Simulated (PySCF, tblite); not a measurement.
# C₂H₅N: changes of charge, part 2 of 3

tblite 0.8.0 and PySCF 2.14.0. Atoms count from 0. Earlier steps stand in the parts before.

## 13. Single point (C2H5N+ (doublet), C=[N+]C): wB97X-D3(BJ)/ma-def2-TZVP

Geometry: PBE0-D3(BJ)/def2-SVP.

Job settings and geometry (Å):

```
{"job": {"kind": "sp", "xc": "wB97X", "basis": "ma-def2-TZVP", "d3": "d3bj", "grid": 2}, "charge": 1, "multiplicity": 2}
C      1.389947    -0.143112     0.373672
N      0.194535    -0.271784     0.093181
C     -1.103108     0.075201    -0.278718
H      1.998033    -1.027468     0.645346
H      1.875170     0.856337     0.358927
H     -1.141284     1.173144    -0.451901
H     -1.372456    -0.442336    -1.214033
H     -1.804213    -0.184137     0.531232
```

The program printed:

```text
final grid: 60272 points
cycle   1  E = -133.6584792610  dE = -1.068e-02  |g| = 3.754e-01  |ddm| = 4.175e-01
cycle   2  E = -133.6418340499  dE =  1.665e-02  |g| = 4.194e-01  |ddm| = 3.397e-01
cycle   3  E = -133.7136873573  dE = -7.185e-02  |g| = 3.035e-02  |ddm| = 1.952e-01
cycle   4  E = -133.7142649106  dE = -5.776e-04  |g| = 1.031e-02  |ddm| = 2.243e-02
cycle   5  E = -133.7144504266  dE = -1.855e-04  |g| = 4.840e-03  |ddm| = 1.367e-02
cycle   6  E = -133.7145009676  dE = -5.054e-05  |g| = 2.432e-03  |ddm| = 7.124e-03
cycle   7  E = -133.7145202557  dE = -1.929e-05  |g| = 1.208e-03  |ddm| = 5.180e-03
cycle   8  E = -133.7145267752  dE = -6.520e-06  |g| = 5.921e-04  |ddm| = 3.264e-03
cycle   9  E = -133.7145286012  dE = -1.826e-06  |g| = 1.803e-04  |ddm| = 2.180e-03
cycle  10  E = -133.7145287278  dE = -1.265e-07  |g| = 4.306e-05  |ddm| = 6.443e-04
cycle  11  E = -133.7145287309  dE = -3.151e-09  |g| = 1.573e-05  |ddm| = 8.172e-05
converged SCF energy = -133.7145287309
```

Run time: 5.8 s. Hardware: 1 thread of Arm Neoverse V2, shared host; peak memory 0.55 GiB.

## 14. Single point (C2H5N): wB97X-D3(BJ)/ma-def2-TZVP in tetrahydrofuran

Geometry: PBE0-D3(BJ)/def2-SVP.

Job settings and geometry (Å):

```
{"job": {"kind": "sp", "xc": "wB97X", "basis": "ma-def2-TZVP", "d3": "d3bj", "grid": 2, "solvent": "tetrahydrofuran"}, "charge": 0, "multiplicity": 1}
C      1.247922    -0.191296     0.354563
N      0.133449    -0.747657     0.157043
C     -0.979061     0.065685    -0.242335
H      2.112455    -0.798447     0.661248
H      1.417475     0.899696     0.235710
H     -0.743186     1.144838    -0.344164
H     -1.373214    -0.303156    -1.203243
H     -1.796016    -0.051001     0.488256
```

The program printed:

```text
final grid: 60272 points
cycle   1  E = -134.0542013587  dE = -5.462e-04  |g| = 2.001e-02  |ddm| = 1.140e-01
cycle   2  E = -134.0542379072  dE = -3.655e-05  |g| = 2.096e-02  |ddm| = 3.864e-02
cycle   3  E = -134.0543265571  dE = -8.865e-05  |g| = 2.560e-03  |ddm| = 1.257e-02
cycle   4  E = -134.0543318470  dE = -5.290e-06  |g| = 8.073e-04  |ddm| = 1.058e-02
cycle   5  E = -134.0543323518  dE = -5.048e-07  |g| = 2.619e-04  |ddm| = 3.019e-03
cycle   6  E = -134.0543323854  dE = -3.357e-08  |g| = 6.757e-05  |ddm| = 5.029e-04
cycle   7  E = -134.0543323890  dE = -3.647e-09  |g| = 2.113e-05  |ddm| = 2.372e-04
converged SCF energy = -134.0543323890
```

It took 2.7 s on 1 thread of Arm Neoverse V2, shared host; peak memory 0.56 GiB.

## 15. Single point (C2H5N+ (doublet), C=[N+]C): wB97X-D3(BJ)/ma-def2-TZVP in tetrahydrofuran

Geometry: PBE0-D3(BJ)/def2-SVP.

Job settings and geometry (Å):

```
{"job": {"kind": "sp", "xc": "wB97X", "basis": "ma-def2-TZVP", "d3": "d3bj", "grid": 2, "solvent": "tetrahydrofuran"}, "charge": 1, "multiplicity": 2}
C      1.389947    -0.143112     0.373672
N      0.194535    -0.271784     0.093181
C     -1.103108     0.075201    -0.278718
H      1.998033    -1.027468     0.645346
H      1.875170     0.856337     0.358927
H     -1.141284     1.173144    -0.451901
H     -1.372456    -0.442336    -1.214033
H     -1.804213    -0.184137     0.531232
```

The program printed:

```text
final grid: 60272 points
cycle   1  E = -133.8036882641  dE = -1.936e-04  |g| = 4.621e-03  |ddm| = 4.501e-02
cycle   2  E = -133.8037023057  dE = -1.404e-05  |g| = 3.061e-03  |ddm| = 1.032e-02
cycle   3  E = -133.8037064277  dE = -4.122e-06  |g| = 1.059e-03  |ddm| = 2.282e-03
cycle   4  E = -133.8037073495  dE = -9.218e-07  |g| = 3.881e-04  |ddm| = 1.504e-03
cycle   5  E = -133.8037075180  dE = -1.685e-07  |g| = 1.120e-04  |ddm| = 5.622e-04
cycle   6  E = -133.8037075462  dE = -2.818e-08  |g| = 5.221e-05  |ddm| = 1.826e-04
cycle   7  E = -133.8037075517  dE = -5.535e-09  |g| = 1.538e-05  |ddm| = 1.049e-04
converged SCF energy = -133.8037075517
```

Wall time 4.3 s (1 thread of Arm Neoverse V2, shared host); peak memory 0.56 GiB.

## 16. Changes of charge: wB97X-D3(BJ)/ma-def2-TZVP

This step combines the energies above: geometries from PBE0-D3(BJ)/def2-SVP, zero-point and thermal terms from PBE0-D3(BJ)/def2-SVP.

Job settings and geometry (Å):

```
{"job": {"kind": "rx", "dirs": [1], "geom": {"xc": "PBE0", "basis": "def2-SVP", "d3": "d3bj", "grid": 1}, "hess": 1, "level": {"xc": "wB97X", "basis": "ma-def2-TZVP", "d3": "d3bj", "solvents": ["tetrahydrofuran"]}}, "charge": 0, "multiplicity": 1}
C      1.247922    -0.191296     0.354563
N      0.133449    -0.747657     0.157043
C     -0.979061     0.065685    -0.242335
H      2.112455    -0.798447     0.661248
H      1.417475     0.899696     0.235710
H     -0.743186     1.144838    -0.344164
H     -1.373214    -0.303156    -1.203243
H     -1.796016    -0.051001     0.488256
```

Output (the driver's rows laid out field by field):

```text
ionisation and electron attachment, wB97X-D3(BJ)/ma-def2-TZVP // PBE0-D3(BJ)/def2-SVP

row 1
  change                  oxidation
  charge                  1
  multiplicity            2
  vertical_ev             9.9148
  vertical_s2             0.762
  formula                 C2H5N
  smiles                  C=[N+]C
  kept                    yes
  pieces                  1
  point_group             Cs
  adiabatic_electronic_ev 9.1177
  adiabatic_ev            9.0324
  free_energy_ev          8.9963
  s2                      0.76
  bonds_moved             1 2 1.435 1.394; 0 1 1.261 1.235; 0 3 1.1 1.107
  spin_on                 1 N 0.867; 0 C -0.119; 4 H 0.094; 5 H 0.083
  charge_moved            1 N 0.39; 4 H 0.145; 5 H 0.126; 3 H 0.107
  vertical_back_ev        8.0678
  relaxation_parent_ev    1.0499
  relaxation_ion_ev       0.7971
  reorganisation_ev       1.847
  solution                solvent tetrahydrofuran, absolute_potential_v 6.6984, solvation_parent_kj -12.43, solvation_ion_kj -234.14
```

Run time: 2.1 min. Hardware: 1 thread of Arm Neoverse V2, shared host; peak memory 0.55 GiB.

Energy taken up on oxidation, or given off on reduction (eV; adiabatic with zero-point energy):

```
                    change  product  vertical  adiabatic  free energy  reorganisation  ⟨S²⟩
oxidation (multiplicity 2)  C=[N+]C      9.91       9.03         9.00            1.85  0.76
```

On oxidation to multiplicity 2 charge changes most on N1 (+0.39 e), H4 (+0.14 e), H5 (+0.13 e); the spin sits on N1 (0.87), C0 (-0.12), H4 (0.09); the bond N1–C2 goes from 1.435 to 1.394 Å; the absolute potential is 6.70 V in tetrahydrofuran.

## 17. Single point (C2H5N): HF/6-311+G**

Geometry: PBE0-D3(BJ)/def2-SVP.

Job settings and geometry (Å):

```
{"job": {"kind": "sp", "xc": "HF", "basis": "6-311+G**", "grid": 1}, "charge": 0, "multiplicity": 1}
C      1.247922    -0.191296     0.354563
N      0.133449    -0.747657     0.157043
C     -0.979061     0.065685    -0.242335
H      2.112455    -0.798447     0.661248
H      1.417475     0.899696     0.235710
H     -0.743186     1.144838    -0.344164
H     -1.373214    -0.303156    -1.203243
H     -1.796016    -0.051001     0.488256
```

The program printed:

```text
final grid: 27840 points
cycle   1  E = -133.0538002616  dE =  3.396e-01  |g| = 3.610e-01  |ddm| = 1.997e+00
cycle   2  E = -133.0901209661  dE = -3.632e-02  |g| = 1.670e-01  |ddm| = 3.606e-01
cycle   3  E = -133.0960391328  dE = -5.918e-03  |g| = 5.618e-02  |ddm| = 1.592e-01
cycle   4  E = -133.0970522369  dE = -1.013e-03  |g| = 1.831e-02  |ddm| = 5.508e-02
cycle   5  E = -133.0971665997  dE = -1.144e-04  |g| = 4.862e-03  |ddm| = 2.247e-02
cycle   6  E = -133.0971880248  dE = -2.143e-05  |g| = 2.294e-03  |ddm| = 1.092e-02
cycle   7  E = -133.0971915704  dE = -3.546e-06  |g| = 4.080e-04  |ddm| = 5.681e-03
cycle   8  E = -133.0971917074  dE = -1.371e-07  |g| = 8.323e-05  |ddm| = 1.229e-03
cycle   9  E = -133.0971917121  dE = -4.676e-09  |g| = 2.678e-05  |ddm| = 2.397e-04
converged SCF energy = -133.0971917121
```

Run time: 0.35 s. Hardware: 1 thread of Arm Neoverse V2, shared host.

## 18. Single point (C₂H₅N+ (doublet)): HF/6-311+G**

Geometry: PBE0-D3(BJ)/def2-SVP, that of another charge or spin state.

The job, as its differences from that of step 17:

```diff
@@ -1,2 +1,2 @@
-{"job": {"kind": "sp", "xc": "HF", "basis": "6-311+G**", "grid": 1}, "charge": 0, "multiplicity": 1}
+{"job": {"kind": "sp", "xc": "HF", "basis": "6-311+G**", "grid": 1}, "charge": 1, "multiplicity": 2}
 C      1.247922    -0.191296     0.354563
```

The program printed:

```text
final grid: 27840 points
cycle   1  E = -132.7835137629  dE = -1.228e-09  |g| = 1.935e-05  |ddm| = 3.407e-05
converged SCF energy = -132.7835137629
```

Wall time 1.2 s (1 thread of Arm Neoverse V2, shared host).

## 19. Single point (C₂H₅N): HF/6-311+G**

Geometry: PBE0-D3(BJ)/def2-SVP, that of another charge or spin state.

Job settings and geometry (Å):

```
{"job": {"kind": "sp", "xc": "HF", "basis": "6-311+G**", "grid": 1}, "charge": 0, "multiplicity": 1}
C      1.389947    -0.143112     0.373672
N      0.194535    -0.271784     0.093181
C     -1.103108     0.075201    -0.278718
H      1.998033    -1.027468     0.645346
H      1.875170     0.856337     0.358927
H     -1.141284     1.173144    -0.451901
H     -1.372456    -0.442336    -1.214033
H     -1.804213    -0.184137     0.531232
```

The program printed:

```text
final grid: 27840 points
cycle   1  E = -133.0144355094  dE =  4.647e-01  |g| = 3.560e-01  |ddm| = 2.125e+00
cycle   2  E = -133.0504793335  dE = -3.604e-02  |g| = 1.632e-01  |ddm| = 3.592e-01
cycle   3  E = -133.0559317369  dE = -5.452e-03  |g| = 5.527e-02  |ddm| = 1.396e-01
cycle   4  E = -133.0569097182  dE = -9.780e-04  |g| = 1.792e-02  |ddm| = 5.348e-02
cycle   5  E = -133.0570211373  dE = -1.114e-04  |g| = 4.664e-03  |ddm| = 2.370e-02
cycle   6  E = -133.0570415845  dE = -2.045e-05  |g| = 2.024e-03  |ddm| = 1.197e-02
cycle   7  E = -133.0570444227  dE = -2.838e-06  |g| = 4.447e-04  |ddm| = 5.603e-03
cycle   8  E = -133.0570445597  dE = -1.369e-07  |g| = 1.455e-04  |ddm| = 1.041e-03
cycle   9  E = -133.0570445727  dE = -1.301e-08  |g| = 3.025e-05  |ddm| = 3.350e-04
cycle  10  E = -133.0570445735  dE = -8.627e-10  |g| = 5.887e-06  |ddm| = 8.688e-05
converged SCF energy = -133.0570445735
```

Wall time 0.35 s (1 thread of Arm Neoverse V2, shared host).

## 20. Single point (C2H5N+ (doublet), C=[N+]C): HF/6-311+G**

Geometry: PBE0-D3(BJ)/def2-SVP.

The job, as its differences from that of step 19:

```diff
@@ -1,2 +1,2 @@
-{"job": {"kind": "sp", "xc": "HF", "basis": "6-311+G**", "grid": 1}, "charge": 0, "multiplicity": 1}
+{"job": {"kind": "sp", "xc": "HF", "basis": "6-311+G**", "grid": 1}, "charge": 1, "multiplicity": 2}
 C      1.389947    -0.143112     0.373672
```

The program printed:

```text
final grid: 27840 points
cycle   1  E = -132.7801437532  dE = -5.460e-02  |g| = 2.113e-01  |ddm| = 3.922e-01
cycle   2  E = -132.7960968071  dE = -1.595e-02  |g| = 1.433e-01  |ddm| = 1.727e-01
cycle   3  E = -132.8056807919  dE = -9.584e-03  |g| = 3.304e-02  |ddm| = 7.974e-02
cycle   4  E = -132.8079743258  dE = -2.294e-03  |g| = 1.769e-02  |ddm| = 4.567e-02
cycle   5  E = -132.8088208908  dE = -8.466e-04  |g| = 1.223e-02  |ddm| = 2.892e-02
cycle   6  E = -132.8094171304  dE = -5.962e-04  |g| = 1.016e-02  |ddm| = 2.509e-02
cycle   7  E = -132.8100449047  dE = -6.278e-04  |g| = 8.039e-03  |ddm| = 3.168e-02
cycle   8  E = -132.8107849766  dE = -7.401e-04  |g| = 3.502e-03  |ddm| = 6.676e-02
cycle   9  E = -132.8108279271  dE = -4.295e-05  |g| = 1.584e-03  |ddm| = 1.139e-02
cycle  10  E = -132.8108427882  dE = -1.486e-05  |g| = 7.038e-04  |ddm| = 1.251e-02
cycle  11  E = -132.8108433684  dE = -5.802e-07  |g| = 4.016e-04  |ddm| = 3.104e-03
cycle  12  E = -132.8108437671  dE = -3.987e-07  |g| = 1.163e-04  |ddm| = 1.502e-03
cycle  13  E = -132.8108437946  dE = -2.754e-08  |g| = 4.039e-05  |ddm| = 3.262e-04
cycle  14  E = -132.8108437972  dE = -2.581e-09  |g| = 1.653e-05  |ddm| = 1.219e-04
converged SCF energy = -132.8108437972
```

Run time: 0.57 s. Hardware: 1 thread of Arm Neoverse V2, shared host.

## 21. Changes of charge: HF/6-311+G**

This step combines the energies above: geometries from PBE0-D3(BJ)/def2-SVP, zero-point and thermal terms from PBE0-D3(BJ)/def2-SVP.

Job settings and geometry (Å):

```
{"job": {"kind": "rx", "dirs": [1], "geom": {"xc": "PBE0", "basis": "def2-SVP", "d3": "d3bj", "grid": 1}, "hess": 1, "level": {"xc": "HF", "basis": "6-311+G**", "grid": 1}}, "charge": 0, "multiplicity": 1}
C      1.247922    -0.191296     0.354563
N      0.133449    -0.747657     0.157043
C     -0.979061     0.065685    -0.242335
H      2.112455    -0.798447     0.661248
H      1.417475     0.899696     0.235710
H     -0.743186     1.144838    -0.344164
H     -1.373214    -0.303156    -1.203243
H     -1.796016    -0.051001     0.488256
```

Output (the driver's rows laid out field by field):

```text
ionisation and electron attachment, HF/6-311+G** // PBE0-D3(BJ)/def2-SVP

row 1
  change                  oxidation
  charge                  1
  multiplicity            2
  vertical_ev             8.5356
  vertical_s2             0.931
  formula                 C2H5N
  smiles                  C=[N+]C
  kept                    yes
  pieces                  1
  point_group             Cs
  adiabatic_electronic_ev 7.7919
  adiabatic_ev            7.7066
  free_energy_ev          7.6705
  s2                      0.889
  bonds_moved             1 2 1.435 1.394; 0 1 1.261 1.235; 0 3 1.1 1.107
  spin_on                 1 N 1.281; 0 C -0.487; 2 C -0.113; 4 H 0.107
  charge_moved            1 N 0.431; 4 H 0.137; 5 H 0.114; 0 C 0.104
  vertical_back_ev        6.6995
  relaxation_parent_ev    1.0925
  relaxation_ion_ev       0.7437
  reorganisation_ev       1.8362
```

Run time: 2.7 s. Hardware: 1 thread of Arm Neoverse V2, shared host.

Energy taken up on oxidation, or given off on reduction (eV; adiabatic with zero-point energy):

| change | product | vertical | adiabatic | free energy | reorganisation | ⟨S²⟩ |
| --- | --- | --- | --- | --- | --- | --- |
| oxidation (multiplicity 2) | C=[N+]C | 8.54 | 7.71 | 7.67 | 1.84 | 0.89 |

On oxidation to multiplicity 2 charge changes most on N1 (+0.43 e), H4 (+0.14 e), H5 (+0.11 e); the spin sits on N1 (1.28), C0 (-0.49), C2 (-0.11); the bond N1–C2 goes from 1.435 to 1.394 Å.

## 22. Single point (C₂H₅N): BHandHLYP/def2-TZVPP

Geometry: PBE0-D3(BJ)/def2-SVP.

Job settings and geometry (Å):

```
{"job": {"kind": "sp", "xc": "BHandHLYP", "basis": "def2-TZVPP", "grid": 1}, "charge": 0, "multiplicity": 1}
C      1.247922    -0.191296     0.354563
N      0.133449    -0.747657     0.157043
C     -0.979061     0.065685    -0.242335
H      2.112455    -0.798447     0.661248
H      1.417475     0.899696     0.235710
H     -0.743186     1.144838    -0.344164
H     -1.373214    -0.303156    -1.203243
H     -1.796016    -0.051001     0.488256
```

The program printed:

```text
final grid: 27840 points
cycle   1  E = -133.8853425379  dE =  2.038e-01  |g| = 2.664e-01  |ddm| = 1.879e+00
cycle   2  E = -133.8845039672  dE =  8.386e-04  |g| = 3.115e-01  |ddm| = 3.954e-01
cycle   3  E = -133.9051849318  dE = -2.068e-02  |g| = 4.357e-02  |ddm| = 2.183e-01
cycle   4  E = -133.9056291154  dE = -4.442e-04  |g| = 9.256e-03  |ddm| = 3.274e-02
cycle   5  E = -133.9056519804  dE = -2.286e-05  |g| = 2.599e-03  |ddm| = 9.126e-03
cycle   6  E = -133.9056541891  dE = -2.209e-06  |g| = 1.004e-03  |ddm| = 3.289e-03
cycle   7  E = -133.9056544881  dE = -2.991e-07  |g| = 3.060e-04  |ddm| = 1.237e-03
cycle   8  E = -133.9056545145  dE = -2.637e-08  |g| = 5.261e-05  |ddm| = 3.833e-04
cycle   9  E = -133.9056545152  dE = -6.673e-10  |g| = 1.886e-05  |ddm| = 4.962e-05
converged SCF energy = -133.9056545152
```

Run time: 2 s. Hardware: 1 thread of Arm Neoverse V2, shared host.

## 23. Single point (C2H5N+ (doublet)): BHandHLYP/def2-TZVPP

Geometry: PBE0-D3(BJ)/def2-SVP, that of another charge or spin state.

The job, as its differences from that of step 22:

```diff
@@ -1,2 +1,2 @@
-{"job": {"kind": "sp", "xc": "BHandHLYP", "basis": "def2-TZVPP", "grid": 1}, "charge": 0, "multiplicity": 1}
+{"job": {"kind": "sp", "xc": "BHandHLYP", "basis": "def2-TZVPP", "grid": 1}, "charge": 1, "multiplicity": 2}
 C      1.247922    -0.191296     0.354563
```

The program printed:

```text
final grid: 27840 points
cycle   1  E = -133.4610577360  dE =  1.361e-02  |g| = 4.542e-01  |ddm| = 4.528e-01
cycle   2  E = -133.3838488999  dE =  7.721e-02  |g| = 6.036e-01  |ddm| = 4.707e-01
cycle   3  E = -133.5483211483  dE = -1.645e-01  |g| = 4.776e-02  |ddm| = 2.979e-01
cycle   4  E = -133.5497607498  dE = -1.440e-03  |g| = 1.692e-02  |ddm| = 3.583e-02
cycle   5  E = -133.5501739514  dE = -4.132e-04  |g| = 7.071e-03  |ddm| = 1.838e-02
cycle   6  E = -133.5503089212  dE = -1.350e-04  |g| = 4.107e-03  |ddm| = 1.219e-02
cycle   7  E = -133.5503633186  dE = -5.440e-05  |g| = 2.714e-03  |ddm| = 7.960e-03
cycle   8  E = -133.5503981296  dE = -3.481e-05  |g| = 1.590e-03  |ddm| = 7.743e-03
cycle   9  E = -133.5504143213  dE = -1.619e-05  |g| = 5.557e-04  |ddm| = 7.471e-03
cycle  10  E = -133.5504157974  dE = -1.476e-06  |g| = 1.648e-04  |ddm| = 2.531e-03
cycle  11  E = -133.5504158592  dE = -6.183e-08  |g| = 5.640e-05  |ddm| = 4.198e-04
cycle  12  E = -133.5504158662  dE = -6.974e-09  |g| = 1.749e-05  |ddm| = 1.240e-04
converged SCF energy = -133.5504158662
```

Run time: 4.2 s. Hardware: 1 thread of Arm Neoverse V2, shared host.

## 24. Single point (C2H5N): BHandHLYP/def2-TZVPP

Geometry: PBE0-D3(BJ)/def2-SVP, that of another charge or spin state.

Job settings and geometry (Å):

```
{"job": {"kind": "sp", "xc": "BHandHLYP", "basis": "def2-TZVPP", "grid": 1}, "charge": 0, "multiplicity": 1}
C      1.389947    -0.143112     0.373672
N      0.194535    -0.271784     0.093181
C     -1.103108     0.075201    -0.278718
H      1.998033    -1.027468     0.645346
H      1.875170     0.856337     0.358927
H     -1.141284     1.173144    -0.451901
H     -1.372456    -0.442336    -1.214033
H     -1.804213    -0.184137     0.531232
```

The program printed:

```text
final grid: 27840 points
cycle   1  E = -133.8463462740  dE =  3.134e-01  |g| = 2.904e-01  |ddm| = 1.971e+00
cycle   2  E = -133.8429339759  dE =  3.412e-03  |g| = 3.460e-01  |ddm| = 5.015e-01
cycle   3  E = -133.8675882471  dE = -2.465e-02  |g| = 4.045e-02  |ddm| = 3.088e-01
cycle   4  E = -133.8679603540  dE = -3.721e-04  |g| = 1.541e-02  |ddm| = 3.360e-02
cycle   5  E = -133.8680152561  dE = -5.490e-05  |g| = 3.172e-03  |ddm| = 1.173e-02
cycle   6  E = -133.8680184915  dE = -3.235e-06  |g| = 9.394e-04  |ddm| = 4.714e-03
cycle   7  E = -133.8680187991  dE = -3.075e-07  |g| = 3.286e-04  |ddm| = 1.932e-03
cycle   8  E = -133.8680188300  dE = -3.090e-08  |g| = 7.909e-05  |ddm| = 5.385e-04
cycle   9  E = -133.8680188318  dE = -1.819e-09  |g| = 1.375e-05  |ddm| = 1.256e-04
converged SCF energy = -133.8680188318
```

Wall time 1.9 s (1 thread of Arm Neoverse V2, shared host).

## 25. Single point (C2H5N+ (doublet), C=[N+]C): BHandHLYP/def2-TZVPP

Geometry: PBE0-D3(BJ)/def2-SVP.

The job, as its differences from that of step 24:

```diff
@@ -1,2 +1,2 @@
-{"job": {"kind": "sp", "xc": "BHandHLYP", "basis": "def2-TZVPP", "grid": 1}, "charge": 0, "multiplicity": 1}
+{"job": {"kind": "sp", "xc": "BHandHLYP", "basis": "def2-TZVPP", "grid": 1}, "charge": 1, "multiplicity": 2}
 C      1.389947    -0.143112     0.373672
```

The program printed:

```text
final grid: 27840 points
cycle   1  E = -133.5084520655  dE =  3.440e-03  |g| = 4.127e-01  |ddm| = 4.871e-01
cycle   2  E = -133.4605038711  dE =  4.795e-02  |g| = 5.215e-01  |ddm| = 4.117e-01
cycle   3  E = -133.5794743697  dE = -1.190e-01  |g| = 4.273e-02  |ddm| = 2.576e-01
cycle   4  E = -133.5805347180  dE = -1.060e-03  |g| = 1.476e-02  |ddm| = 3.119e-02
cycle   5  E = -133.5808202635  dE = -2.855e-04  |g| = 6.418e-03  |ddm| = 1.541e-02
cycle   6  E = -133.5808987961  dE = -7.853e-05  |g| = 3.637e-03  |ddm| = 8.542e-03
cycle   7  E = -133.5809420116  dE = -4.322e-05  |g| = 2.127e-03  |ddm| = 7.464e-03
cycle   8  E = -133.5809658478  dE = -2.384e-05  |g| = 1.034e-03  |ddm| = 7.024e-03
cycle   9  E = -133.5809721815  dE = -6.334e-06  |g| = 2.518e-04  |ddm| = 4.947e-03
cycle  10  E = -133.5809724021  dE = -2.205e-07  |g| = 7.054e-05  |ddm| = 9.577e-04
cycle  11  E = -133.5809724091  dE = -7.012e-09  |g| = 2.527e-05  |ddm| = 1.264e-04
converged SCF energy = -133.5809724091
```

It took 3.8 s on 1 thread of Arm Neoverse V2, shared host.

## 26. Changes of charge: BHandHLYP/def2-TZVPP

This step combines the energies above: geometries from PBE0-D3(BJ)/def2-SVP, zero-point and thermal terms from PBE0-D3(BJ)/def2-SVP.

Job settings and geometry (Å):

```
{"job": {"kind": "rx", "dirs": [1], "geom": {"xc": "PBE0", "basis": "def2-SVP", "d3": "d3bj", "grid": 1}, "hess": 1, "level": {"xc": "BHandHLYP", "basis": "def2-TZVPP", "grid": 1}}, "charge": 0, "multiplicity": 1}
C      1.247922    -0.191296     0.354563
N      0.133449    -0.747657     0.157043
C     -0.979061     0.065685    -0.242335
H      2.112455    -0.798447     0.661248
H      1.417475     0.899696     0.235710
H     -0.743186     1.144838    -0.344164
H     -1.373214    -0.303156    -1.203243
H     -1.796016    -0.051001     0.488256
```

Output (the driver's rows laid out field by field):

```text
ionisation and electron attachment, BHandHLYP/def2-TZVPP // PBE0-D3(BJ)/def2-SVP

row 1
  change                  oxidation
  charge                  1
  multiplicity            2
  vertical_ev             9.6665
  vertical_s2             0.774
  formula                 C2H5N
  smiles                  C=[N+]C
  kept                    yes
  pieces                  1
  point_group             Cs
  adiabatic_electronic_ev 8.8351
  adiabatic_ev            8.7497
  free_energy_ev          8.7136
  s2                      0.77
  bonds_moved             1 2 1.435 1.394; 0 1 1.261 1.235; 0 3 1.1 1.107
  spin_on                 1 N 0.938; 0 C -0.177; 4 H 0.097; 5 H 0.083
  charge_moved            1 N 0.39; 4 H 0.143; 5 H 0.122; 0 C 0.108
  vertical_back_ev        7.8109
  relaxation_parent_ev    1.0241
  relaxation_ion_ev       0.8315
  reorganisation_ev       1.8556
```

It took 12 s on 1 thread of Arm Neoverse V2, shared host.

Energy taken up on oxidation, or given off on reduction (eV; adiabatic with zero-point energy):

```
                    change  product  vertical  adiabatic  free energy  reorganisation  ⟨S²⟩
oxidation (multiplicity 2)  C=[N+]C      9.67       8.75         8.71            1.86  0.77
```

On oxidation to multiplicity 2 charge changes most on N1 (+0.39 e), H4 (+0.14 e), H5 (+0.12 e); the spin sits on N1 (0.94), C0 (-0.18), H4 (0.10); the bond N1–C2 goes from 1.435 to 1.394 Å.

[end of part 2 of 3]
